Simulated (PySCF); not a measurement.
Molecule: `C=C(C)C[S-]`, [C4H7S]-.

Molfile (atoms numbered from 1):
```
C4H7S
     RDKit          3D

 12 11  0  0  0  0  0  0  0  0999 V2000
   -0.2932    1.7124   -0.2282 C   0  0  0  0  0  0  0  0  0  0  0  0
   -0.1791    0.3960    0.0143 C   0  0  0  0  0  0  0  0  0  0  0  0
   -1.3518   -0.5319   -0.0857 C   0  0  0  0  0  0  0  0  0  0  0  0
    1.1271   -0.2602    0.3777 C   0  0  0  0  0  0  0  0  0  0  0  0
    1.6256   -1.5372   -0.8238 S   0  0  0  0  0  0  0  0  0  0  0  0
   -1.2452    2.1609   -0.5371 H   0  0  0  0  0  0  0  0  0  0  0  0
    0.5775    2.3746   -0.1644 H   0  0  0  0  0  0  0  0  0  0  0  0
   -1.0252   -1.3843   -0.7069 H   0  0  0  0  0  0  0  0  0  0  0  0
   -2.2452   -0.0459   -0.5092 H   0  0  0  0  0  0  0  0  0  0  0  0
   -1.6080   -0.9336    0.9127 H   0  0  0  0  0  0  0  0  0  0  0  0
    1.8913    0.5367    0.4790 H   0  0  0  0  0  0  0  0  0  0  0  0
    1.0056   -0.6932    1.3974 H   0  0  0  0  0  0  0  0  0  0  0  0
  1  2  2  0
  2  3  1  0
  2  4  1  0
  4  5  1  0
  1  6  1  0
  1  7  1  0
  3  8  1  0
  3  9  1  0
  3 10  1  0
  4 11  1  0
  4 12  1  0
M  CHG  1   5  -1
M  END
```

Geometry PBE0-D3(BJ)/def2-SVP throughout; GIAO in PySCF 2.14, gas phase, one conformer, non-relativistic; equivalent atoms averaged; basis pcSseg-2.

Problem. How do the absolute shieldings σ depend on the functional? (ppm; last column core-seconds on shared hosts with different chips, so compare them loosely; the GGAs took longer than the global hybrids here, which isn't the general rule, and the cause wasn't traced)

Solution. 
| functional | kind | C2 | C1 | C4 | C3 | S5 | H7 | H6 | H11/H12 | H8/H9/H10 | core-s |
| --- | --- | --- | --- | --- | --- | --- | --- | --- | --- | --- | --- |
| HF | Hartree–Fock | 8.1 | 93.9 | 150.7 | 168.4 | 647.7 | 27.48 | 27.89 | 28.87 | 29.40 | 14 |
| LDA | LDA | -6.8 | 79.0 | 123.8 | 152.9 | 465.6 | 26.08 | 26.83 | 26.69 | 27.96 | 32 |
| PBE | GGA | -1.1 | 82.8 | 124.3 | 152.2 | 485.4 | 26.61 | 27.31 | 27.19 | 28.44 | 40 |
| BLYP | GGA | -7.5 | 80.3 | 118.2 | 147.3 | 444.8 | 26.88 | 27.59 | 27.34 | 28.61 | 40 |
| BP86 | GGA | -0.9 | 82.7 | 124.7 | 152.1 | 491.7 | 26.70 | 27.38 | 27.33 | 28.52 | 42 |
| OPBE | GGA | 13.1 | 89.6 | 132.6 | 158.0 | 540.0 | 26.64 | 27.27 | 27.37 | 28.57 | 40 |
| KT2 | GGA | 11.9 | 92.4 | 129.5 | 156.8 | 508.5 | 26.74 | 27.45 | 27.16 | 28.48 | 40 |
| KT3 | GGA | 13.4 | 92.6 | 128.7 | 155.5 | 507.7 | 26.96 | 27.63 | 27.40 | 28.70 | 40 |
| B97-D | GGA | 3.7 | 86.2 | 124.9 | 152.1 | 490.6 | 26.94 | 27.60 | 27.49 | 28.68 | 40 |
| B3LYP | global hybrid | -5.3 | 81.6 | 126.2 | 152.8 | 513.4 | 26.98 | 27.57 | 27.73 | 28.79 | 27 |
| PBE0 | global hybrid | 1.6 | 84.5 | 133.6 | 158.3 | 561.8 | 26.78 | 27.34 | 27.70 | 28.71 | 26 |
| mPW1PW91 | global hybrid | 1.1 | 83.8 | 133.1 | 157.7 | 560.8 | 26.85 | 27.41 | 27.79 | 28.77 | 26 |
| WP04 | global hybrid | -8.9 | 73.5 | 119.9 | 145.7 | 494.9 | 27.46 | 28.00 | 28.43 | 29.22 | 35 |
| B97-2 | global hybrid | 4.8 | 86.5 | 132.9 | 157.6 | 558.7 | 26.94 | 27.51 | 27.81 | 28.82 | 33 |
| BHandHLYP | global hybrid | -1.3 | 85.0 | 136.2 | 159.3 | 575.6 | 27.13 | 27.63 | 28.19 | 29.01 | 33 |
| CAM-B3LYP | range-separated hybrid | -5.9 | 81.9 | 133.3 | 157.3 | 558.1 | 26.96 | 27.47 | 27.98 | 28.85 | 46 |
| wB97X-D | range-separated hybrid | -1.2 | 83.3 | 136.3 | 159.0 | 583.7 | 26.95 | 27.44 | 28.09 | 28.92 | 42 |
| LC-wPBE | range-separated hybrid | -0.6 | 82.2 | 144.2 | 163.6 | 625.7 | 26.88 | 27.31 | 28.34 | 28.99 | 61 |

Problem. Which nucleus moves most, in ppm?

Solution. S5 (sulfur bonded to C): from 444.8 ppm with BLYP to 647.7 ppm with HF. The smallest spread is 1.18 ppm, at H6. Proton shifts span only some 12 ppm, so a few tenths of a ppm matter as much there as several ppm in carbon.
